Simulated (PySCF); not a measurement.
PySCF input file for C2H4, SMILES C=C, ωB97X/def2-TZVPD. Coordinates come from a r2SCAN-D4/def2-TZVP optimisation.

```python
import numpy as np
from pyscf import gto, scf, dft, lo
from pyscf.data import radii
from pyscf.prop.polarizability import rks as pol

mol = gto.M(
    atom='''
    C     0.00000000    0.00000000   -0.66284519
    C     0.00000000   -0.00000000    0.66284519
    H     0.00000000   -0.92336591   -1.23216606
    H     0.00000000    0.92336590   -1.23216606
    H     0.00000000    0.92336591    1.23216606
    H     0.00000000   -0.92336590    1.23216606
    ''',
    basis='def2-TZVPD',
    charge=0,
    spin=0,
    symmetry=True,
    max_memory=1600,
    verbose=4,
)
mf = dft.RKS(mol, xc='wb97x').density_fit(auxbasis='def2-universal-jkfit')
mf.grids.level = 3
mf.conv_tol = 1e-10
mf.max_cycle = 100
mf.kernel()
mf.analyze()

# [left out here: the lines that compute and print the populations, bond orders and multipoles]
```

Program output:

```
PySCF version 2.14.0

[INPUT] verbose = 4
[INPUT] num. atoms = 6
[INPUT] num. electrons = 16
[INPUT] charge = 0
[INPUT] spin (= nelec alpha-beta = 2S) = 0
[INPUT] symmetry True subgroup None
[INPUT] Mole.unit = angstrom
[INPUT] Symbol           X                Y                Z      unit          X                Y                Z       unit  Magmom
[INPUT]  1 C      0.000000000000   0.000000000000  -0.662845190000 AA    0.000000000000   0.000000000000  -1.252595872085 Bohr   0.0
[INPUT]  2 C      0.000000000000   0.000000000000   0.662845190000 AA    0.000000000000   0.000000000000   1.252595872085 Bohr   0.0
[INPUT]  3 H      0.000000000000  -0.923365910000  -1.232166060000 AA    0.000000000000  -1.744908682660  -2.328456393384 Bohr   0.0
[INPUT]  4 H      0.000000000000   0.923365900000  -1.232166060000 AA    0.000000000000   1.744908663763  -2.328456393384 Bohr   0.0
[INPUT]  5 H      0.000000000000   0.923365910000   1.232166060000 AA    0.000000000000   1.744908682660   2.328456393384 Bohr   0.0
[INPUT]  6 H      0.000000000000  -0.923365900000   1.232166060000 AA    0.000000000000  -1.744908663763   2.328456393384 Bohr   0.0

nuclear repulsion = 33.4489415357029
point group symmetry = D2h
symmetry origin: [0. 0. 0.]
symmetry axis x: [1. 0. 0.]
symmetry axis y: [ 0.00000000e+00  1.00000000e+00 -3.10569576e-09]
symmetry axis z: [0.00000000e+00 3.10569576e-09 1.00000000e+00]
num. orbitals of irrep Ag = 24
num. orbitals of irrep B1g = 6
num. orbitals of irrep B2g = 10
num. orbitals of irrep B3g = 15
num. orbitals of irrep Au = 6
num. orbitals of irrep B1u = 24
num. orbitals of irrep B2u = 15
num. orbitals of irrep B3u = 10
number of shells = 46
number of NR pGTOs = 148
number of NR cGTOs = 110
basis = def2-TZVPD
ecp = {}


[settings echo left out]
init E= -78.627466047266
HOMO (B3u) = -0.318498616869115  LUMO (B2g) = -0.0226542555791749  gap/eV = 8.05034
cycle= 1 E= -78.5828449835971  delta_E= 0.0446  |g|= 0.163  |ddm|= 1.58
[...]
occupancy for each irrep:     Ag  B1g  B2g  B3g   Au  B1u  B2u  B3u
                               3    0    0    1    0    2    1    1
**** MO energy ****
MO #1 (Ag #1), energy= -10.2561734012422 occ= 2
MO #2 (B1u #1), energy= -10.2552640078736 occ= 2
MO #3 (Ag #2), energy= -0.893476867350284 occ= 2
MO #4 (B1u #2), energy= -0.701100595868326 occ= 2
MO #5 (B2u #1), energy= -0.584781998726696 occ= 2
MO #6 (Ag #3), energy= -0.530148830870516 occ= 2
MO #7 (B3g #1), energy= -0.459393405286515 occ= 2
MO #8 (B3u #1), energy= -0.379719197057171 occ= 2
MO #9 (B2g #1), energy= 0.0832083918752791 occ= 0
MO #10 (Ag #4), energy= 0.0872938754391406 occ= 0
MO #11 (B1u #3), energy= 0.0997070527993671 occ= 0
MO #12 (B2u #2), energy= 0.1403859142586 occ= 0
MO #13 (Ag #5), energy= 0.18032653570189 occ= 0
MO #14 (B3g #2), energy= 0.181057710375402 occ= 0
MO #15 (Ag #6), energy= 0.201907050614038 occ= 0
MO #16 (B3u #2), energy= 0.22483523235589 occ= 0
MO #17 (B1g #1), energy= 0.231205618423676 occ= 0
MO #18 (B1u #4), energy= 0.241759234588603 occ= 0
MO #19 (B2u #3), energy= 0.262802786921366 occ= 0
MO #20 (B1u #5), energy= 0.275820093235478 occ= 0
MO #21 (B2g #2), energy= 0.286225990489933 occ= 0
MO #22 (Au #1), energy= 0.31127369972336 occ= 0
MO #23 (Ag #7), energy= 0.321226358187822 occ= 0
MO #24 (B1u #6), energy= 0.32124204740748 occ= 0
MO #25 (B2u #4), energy= 0.34350769250996 occ= 0
MO #26 (B3u #3), energy= 0.368644660079913 occ= 0
MO #27 (Ag #8), energy= 0.372500317722537 occ= 0
MO #28 (B3g #3), energy= 0.394951405111145 occ= 0
MO #29 (B1u #7), energy= 0.440424015841337 occ= 0
MO #30 (B3g #4), energy= 0.442442283735179 occ= 0
MO #31 (B1g #2), energy= 0.452884911341097 occ= 0
MO #32 (B2g #3), energy= 0.45547531209651 occ= 0
MO #33 (B3u #4), energy= 0.457913958935852 occ= 0
MO #34 (Ag #9), energy= 0.464946384102113 occ= 0
MO #35 (B3g #5), energy= 0.465962050928786 occ= 0
MO #36 (B2u #5), energy= 0.489999064326915 occ= 0
MO #37 (B1u #8), energy= 0.516180291205742 occ= 0
MO #38 (B1u #9), energy= 0.532564940020887 occ= 0
MO #39 (Ag #10), energy= 0.547296946717065 occ= 0
MO #40 (B2u #6), energy= 0.554779016922793 occ= 0
MO #41 (Au #2), energy= 0.569612091223483 occ= 0
MO #42 (B2g #4), energy= 0.620432772775389 occ= 0
MO #43 (Ag #11), energy= 0.641086534510137 occ= 0
MO #44 (B1u #10), energy= 0.749067028576633 occ= 0
MO #45 (B2u #7), energy= 0.765773011928247 occ= 0
MO #46 (Ag #12), energy= 0.793769332722139 occ= 0
MO #47 (B1u #11), energy= 0.819431985422792 occ= 0
MO #48 (B3g #6), energy= 0.823058789436638 occ= 0
MO #49 (B1u #12), energy= 0.853914275072899 occ= 0
MO #50 (B1g #3), energy= 0.855516717959276 occ= 0
MO #51 (B3g #7), energy= 0.894335342039934 occ= 0
MO #52 (B3u #5), energy= 0.942928248886102 occ= 0
MO #53 (Ag #13), energy= 1.02774394024907 occ= 0
MO #54 (Au #3), energy= 1.0914851914213 occ= 0
MO #55 (B2u #8), energy= 1.12632758467549 occ= 0
MO #56 (Ag #14), energy= 1.13303087553138 occ= 0
MO #57 (B2g #5), energy= 1.22627200517141 occ= 0
MO #58 (B1u #13), energy= 1.34464568787722 occ= 0
MO #59 (B3g #8), energy= 1.34854316710418 occ= 0
MO #60 (B1u #14), energy= 1.49748643547574 occ= 0
MO #61 (B3u #6), energy= 1.58563206922927 occ= 0
MO #62 (Ag #15), energy= 1.72337276166824 occ= 0
MO #63 (B2u #9), energy= 1.84711629219985 occ= 0
MO #64 (B2g #6), energy= 1.88071467711149 occ= 0
MO #65 (B1g #4), energy= 1.90227102669354 occ= 0
MO #66 (B2u #10), energy= 1.92854622470567 occ= 0
MO #67 (B1u #15), energy= 1.96189100219681 occ= 0
MO #68 (B3g #9), energy= 1.96764990286412 occ= 0
MO #69 (B3u #7), energy= 2.00309925947331 occ= 0
MO #70 (B2g #7), energy= 2.03795903989456 occ= 0
MO #71 (B1u #16), energy= 2.06885351403208 occ= 0
MO #72 (Ag #16), energy= 2.0782188212051 occ= 0
MO #73 (Ag #17), energy= 2.29883555172616 occ= 0
MO #74 (Au #4), energy= 2.33610141966391 occ= 0
MO #75 (B3g #10), energy= 2.49143782718408 occ= 0
MO #76 (Ag #18), energy= 2.49492711048477 occ= 0
MO #77 (B2u #11), energy= 2.52425764972383 occ= 0
MO #78 (B1u #17), energy= 2.52912091439077 occ= 0
MO #79 (B2u #12), energy= 2.60222577885123 occ= 0
MO #80 (B3u #8), energy= 2.71244703570726 occ= 0
MO #81 (Ag #19), energy= 2.80008944885375 occ= 0
MO #82 (B1u #18), energy= 2.81757863672015 occ= 0
MO #83 (B3g #11), energy= 2.85908110377835 occ= 0
MO #84 (Ag #20), energy= 2.98452740205319 occ= 0
MO #85 (B1g #5), energy= 3.01325033738921 occ= 0
MO #86 (B3u #9), energy= 3.05375050202808 occ= 0
MO #87 (B1u #19), energy= 3.09304297552022 occ= 0
MO #88 (B3g #12), energy= 3.13855833598974 occ= 0
MO #89 (B2g #8), energy= 3.19827246168756 occ= 0
MO #90 (B1g #6), energy= 3.29120927892733 occ= 0
MO #91 (Au #5), energy= 3.29558614880912 occ= 0
MO #92 (B2u #13), energy= 3.31769696766055 occ= 0
MO #93 (Ag #21), energy= 3.40297207945765 occ= 0
MO #94 (B3g #13), energy= 3.48621685749262 occ= 0
MO #95 (B2g #9), energy= 3.49413106707722 occ= 0
MO #96 (B3u #10), energy= 3.56018367815854 occ= 0
MO #97 (B1u #20), energy= 3.60188214041538 occ= 0
MO #98 (B2u #14), energy= 3.64137004893508 occ= 0
MO #99 (Au #6), energy= 3.81862186603581 occ= 0
MO #100 (B1u #21), energy= 3.83863219321345 occ= 0
MO #101 (Ag #22), energy= 4.26799460620451 occ= 0
MO #102 (B3g #14), energy= 4.38782310539581 occ= 0
MO #103 (B2u #15), energy= 4.39527069964828 occ= 0
MO #104 (B2g #10), energy= 4.50787512603931 occ= 0
MO #105 (Ag #23), energy= 4.63258383826873 occ= 0
MO #106 (B1u #22), energy= 4.75685029171144 occ= 0
MO #107 (B3g #15), energy= 4.76627743491789 occ= 0
MO #108 (B1u #23), energy= 5.19700938900988 occ= 0
MO #109 (Ag #24), energy= 22.2442735587048 occ= 0
MO #110 (B1u #24), energy= 22.8282929837477 occ= 0
 ** Mulliken pop on meta-lowdin orthogonal AOs  **
 ** Mulliken pop  **
pop of  0 C 1s            1.99991
pop of  0 C 2s            1.01273
pop of  0 C 3s            0.00317
pop of  0 C 4s            0.00050
pop of  0 C 5s            0.00021
pop of  0 C 6s            0.00010
pop of  0 C 2px           0.99508
pop of  0 C 2py           1.11755
pop of  0 C 2pz           1.08526
pop of  0 C 3px           0.00147
pop of  0 C 3py           0.00350
pop of  0 C 3pz           0.00405
pop of  0 C 4px           0.00036
pop of  0 C 4py           0.00011
pop of  0 C 4pz           0.00103
pop of  0 C 3dxy          0.00000
pop of  0 C 3dyz          0.00097
pop of  0 C 3dz^2         0.00245
pop of  0 C 3dxz          0.00111
pop of  0 C 3dx2-y2       0.00169
pop of  0 C 4dxy          0.00000
pop of  0 C 4dyz          0.00085
pop of  0 C 4dz^2         0.00003
pop of  0 C 4dxz          0.00001
pop of  0 C 4dx2-y2       0.00010
pop of  0 C 5dxy          0.00000
pop of  0 C 5dyz          0.00006
pop of  0 C 5dz^2         0.00021
pop of  0 C 5dxz          0.00007
pop of  0 C 5dx2-y2       0.00016
pop of  0 C 4f-3          0.00028
pop of  0 C 4f-2          0.00000
pop of  0 C 4f-1          0.00022
pop of  0 C 4f+0          0.00085
pop of  0 C 4f+1          0.00009
pop of  0 C 4f+2          0.00066
pop of  0 C 4f+3          0.00015
pop of  1 C 1s            1.99991
pop of  1 C 2s            1.01273
pop of  1 C 3s            0.00317
pop of  1 C 4s            0.00050
pop of  1 C 5s            0.00021
pop of  1 C 6s            0.00010
pop of  1 C 2px           0.99508
pop of  1 C 2py           1.11755
pop of  1 C 2pz           1.08526
pop of  1 C 3px           0.00147
pop of  1 C 3py           0.00350
pop of  1 C 3pz           0.00405
pop of  1 C 4px           0.00036
pop of  1 C 4py           0.00011
pop of  1 C 4pz           0.00103
pop of  1 C 3dxy          0.00000
pop of  1 C 3dyz          0.00097
pop of  1 C 3dz^2         0.00245
pop of  1 C 3dxz          0.00111
pop of  1 C 3dx2-y2       0.00169
pop of  1 C 4dxy          0.00000
pop of  1 C 4dyz          0.00085
pop of  1 C 4dz^2         0.00003
pop of  1 C 4dxz          0.00001
pop of  1 C 4dx2-y2       0.00010
pop of  1 C 5dxy          0.00000
pop of  1 C 5dyz          0.00006
pop of  1 C 5dz^2         0.00021
pop of  1 C 5dxz          0.00007
pop of  1 C 5dx2-y2       0.00016
pop of  1 C 4f-3          0.00028
pop of  1 C 4f-2          0.00000
pop of  1 C 4f-1          0.00022
pop of  1 C 4f+0          0.00085
pop of  1 C 4f+1          0.00009
pop of  1 C 4f+2          0.00066
pop of  1 C 4f+3          0.00015
pop of  2 H 1s            0.87212
pop of  2 H 2s            0.00443
pop of  2 H 3s            0.00236
pop of  2 H 2px           0.00054
pop of  2 H 2py           0.00082
pop of  2 H 2pz           0.00073
pop of  2 H 3px           0.00029
pop of  2 H 3py           0.00042
pop of  2 H 3pz           0.00080
pop of  3 H 1s            0.87212
pop of  3 H 2s            0.00443
pop of  3 H 3s            0.00236
pop of  3 H 2px           0.00054
pop of  3 H 2py           0.00082
pop of  3 H 2pz           0.00073
pop of  3 H 3px           0.00029
pop of  3 H 3py           0.00042
pop of  3 H 3pz           0.00080
pop of  4 H 1s            0.87212
pop of  4 H 2s            0.00443
pop of  4 H 3s            0.00236
pop of  4 H 2px           0.00054
pop of  4 H 2py           0.00082
pop of  4 H 2pz           0.00073
pop of  4 H 3px           0.00029
pop of  4 H 3py           0.00042
pop of  4 H 3pz           0.00080
pop of  5 H 1s            0.87212
pop of  5 H 2s            0.00443
pop of  5 H 3s            0.00236
pop of  5 H 2px           0.00054
pop of  5 H 2py           0.00082
pop of  5 H 2pz           0.00073
pop of  5 H 3px           0.00029
pop of  5 H 3py           0.00042
pop of  5 H 3pz           0.00080
 [note: PySCF takes these on meta-Lowdin orbitals]
 ** Mulliken atomic charges  **
charge of    0C =     -0.23498
charge of    1C =     -0.23498
charge of    2H =      0.11749
charge of    3H =      0.11749
charge of    4H =      0.11749
charge of    5H =      0.11749
Dipole moment(X, Y, Z, Debye):  0.00000,  0.00000, -0.00000
Mulliken charges [-0.5239 -0.5239  0.262   0.262   0.262   0.262 ] spin [0. 0. 0. 0. 0. 0.]
lowdin charges [-0.0914 -0.0914  0.0457  0.0457  0.0457  0.0457] spin [0. 0. 0. 0. 0. 0.]
meta_lowdin charges [-0.235  -0.235   0.1175  0.1175  0.1175  0.1175] spin [0. 0. 0. 0. 0. 0.]
IAO charges [-0.2975 -0.2975  0.1487  0.1487  0.1487  0.1487] spin [0. 0. 0. 0. 0. 0.]
bond order C1-C2: Mayer 1.860, Wiberg (Lowdin) 2.262
bond order C1-H3: Mayer 0.919, Wiberg (Lowdin) 0.912
bond order C2-H3: Mayer -0.013, Wiberg (Lowdin) 0.260
bond order C1-H4: Mayer 0.919, Wiberg (Lowdin) 0.912
bond order C2-H4: Mayer -0.013, Wiberg (Lowdin) 0.260
bond order H3-H4: Mayer 0.003, Wiberg (Lowdin) 0.123
bond order C1-H5: Mayer -0.013, Wiberg (Lowdin) 0.260
bond order C2-H5: Mayer 0.919, Wiberg (Lowdin) 0.912
bond order C1-H6: Mayer -0.013, Wiberg (Lowdin) 0.260
bond order C2-H6: Mayer 0.919, Wiberg (Lowdin) 0.912
bond order H5-H6: Mayer 0.003, Wiberg (Lowdin) 0.123
dipole / D [0. 0. 0.] traceless quadrupole (Buckingham) / D A [[-3.4308  0.      0.    ]
 [ 0.      1.6281  0.    ]
 [ 0.      0.      1.8027]]
ESP charges [-0.3663 -0.3663  0.1832  0.1832  0.1832  0.1832]
Isotropic polarizability 27.6090933631
Polarizability anisotropy 11.9357745538
```

Self-consistency was reached.

Cost: very roughly 13 core-seconds.
